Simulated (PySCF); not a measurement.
# Ways to converge the SCF of AlC (quartet)

The same problem is solved with other solver options, one edit a run.

Program: PySCF 2.14.0. Level of theory: each script names its method and basis. These are calculated values, not measurements.

3 further runs of the same task are left out: 3 that didn't finish.

### 1 Where the work starts

AlC (quartet): 2 atoms, charge 0, spin multiplicity 4.

Bond lengths: Al1–C2 2.000 Å.

### 2 Base script

File input.py:

```python
from pyscf import gto, scf, cc

mol = gto.M(
    atom='Al 0 0 0; C 0 0 2',
    basis='cc-pvdz-dk',
    charge=0,
    spin=3,
    symmetry=True,
    verbose=3,
)
mf = scf.UHF(mol)
mf = mf.sfx2c1e()
mf.kernel()
mycc = cc.CCSD(mf, frozen=6)
mycc.kernel()
mycc.ccsd_t()
mf.dip_moment()
print('orbital energies (hartree):', [e[max(0, n-3):n+3].round(4) for e, n in zip(mf.mo_energy, mol.nelec)])
```

Command:

```bash
> OMP_NUM_THREADS=1 python input.py
```

The log of this run is left out.

It gives: E(SCF) = -280.100335 Eh, E(CCSD) − E(SCF) = -0.13681 Eh, (T) = -0.00450 Eh, ⟨S²⟩ = 3.756, μ = 1.15 D (of the SCF density).

The bond length is a typed value, not an optimised one. The quartet is typed in the script; nothing here shows that it is the ground state.

### 3 Initial guess hcore

Variant 1 changes initial guess: minao → hcore.

Edit input.py of step 2 so:

```diff
@@ -12,2 +12,3 @@
 mf = mf.sfx2c1e()
+mf.init_guess = 'hcore'
 mf.kernel()
```

Command:

```bash
> OMP_NUM_THREADS=1 python input.py
```

What it wrote:

```text
converged SCF energy = -280.100335370262  <S^2> = 3.756469  2S+1 = 4.0032332
E(UCCSD) = -280.2371420837924  E_corr = -0.1368067135305766
UCCSD(T) correction = -0.00449669991813033
Dipole moment(X, Y, Z, Debye):  0.00000,  0.00000, -1.15123
orbital energies (hartree): [array([-0.3942, -0.3942, -0.3145,  0.0463,  0.0463,  0.1304]), array([-3.2231, -0.591 , -0.329 ,  0.0217,  0.0217,  0.0913])]
```

Wall time 1.1 s (1 thread of Arm Neoverse V2, shared host); peak memory 0.13 GiB.

Result: E(SCF) = -280.100335 Eh (no change), E(CCSD) − E(SCF) = -0.13681 Eh, (T) = -0.00450 Eh, ⟨S²⟩ = 3.756, μ = 1.15 D (of the SCF density).

### 4 Second-order solver on

Variant 2 changes second-order solver: off → on.

Edit input.py of step 2 so:

```diff
@@ -12,2 +12,3 @@
 mf = mf.sfx2c1e()
+mf = mf.newton()
 mf.kernel()
```

Command:

```bash
> OMP_NUM_THREADS=1 python input.py
```

What it wrote:

```text
converged SCF energy = -280.10033537022  <S^2> = 3.7564691  2S+1 = 4.0032333
E(UCCSD) = -280.237142105194  E_corr = -0.1368067349737794
UCCSD(T) correction = -0.00449668578346909
Dipole moment(X, Y, Z, Debye):  0.00000,  0.00000, -1.15124
orbital energies (hartree): [array([-0.3942, -0.3942, -0.3145,  0.0463,  0.0463,  0.1304]), array([-3.2231, -0.591 , -0.329 ,  0.0217,  0.0217,  0.0913])]
```

It took 1.2 s on 1 thread of Arm Neoverse V2, shared host.

This run: E(SCF) = -280.100335 Eh (no change), E(CCSD) − E(SCF) = -0.13681 Eh, (T) = -0.00450 Eh, ⟨S²⟩ = 3.756, μ = 1.15 D (of the SCF density).

### 5 Point-group symmetry off

Variant 3 changes point-group symmetry: on → off.

Edit input.py of step 2 so:

```diff
@@ -7,3 +7,2 @@
     spin=3,
-    symmetry=True,
     verbose=3,
```

Command:

```bash
> OMP_NUM_THREADS=1 python input.py
```

What it wrote:

```text
WARN: HOMO -0.0861747627498877 >= LUMO -0.109395520250484

converged SCF energy = -280.100335370268  <S^2> = 3.7564695  2S+1 = 4.0032334
E(UCCSD) = -280.2371420840404  E_corr = -0.1368067137721417
UCCSD(T) correction = -0.004496703025466
Dipole moment(X, Y, Z, Debye): -0.00000,  0.00000, -1.15125
orbital energies (hartree): [array([-0.3942, -0.3942, -0.3145,  0.0463,  0.0463,  0.1304]), array([-3.2231, -0.591 , -0.329 ,  0.0217,  0.0217,  0.0913])]
```

Wall time 1.1 s (1 thread of Arm Neoverse V2, shared host).

Outcome: E(SCF) = -280.100335 Eh (no change), E(CCSD) − E(SCF) = -0.13681 Eh, (T) = -0.00450 Eh, ⟨S²⟩ = 3.756, μ = 1.15 D (of the SCF density).

### 6 All runs together

| run | E(SCF) (hartree) | from base (eV) | gap, α spin (eV) | SCF dipole (D) | after the SCF |
| --- | --- | --- | --- | --- | --- |
| base | -280.100335 | 0 | 9.82 | 1.15 | CCSD(T) correlation -3.845 eV, core frozen |
| initial guess hcore | -280.100335 | 0.0000 | 9.82 | 1.15 | CCSD(T) correlation -3.845 eV, core frozen |
| second-order solver on | -280.100335 | 0.0000 | 9.82 | 1.15 | CCSD(T) correlation -3.845 eV, core frozen |
| point-group symmetry off | -280.100335 | 0.0000 | 9.82 | 1.15 | CCSD(T) correlation -3.845 eV, core frozen |

Wall time on 1 thread of Arm Neoverse V2, shared host, start-up included: base 1.1 s; initial guess hcore 1.1 s; second-order solver on 1.2 s; point-group symmetry off 1.1 s.

In words: No change of the SCF energy comes from initial guess hcore or second-order solver on or point-group symmetry off.
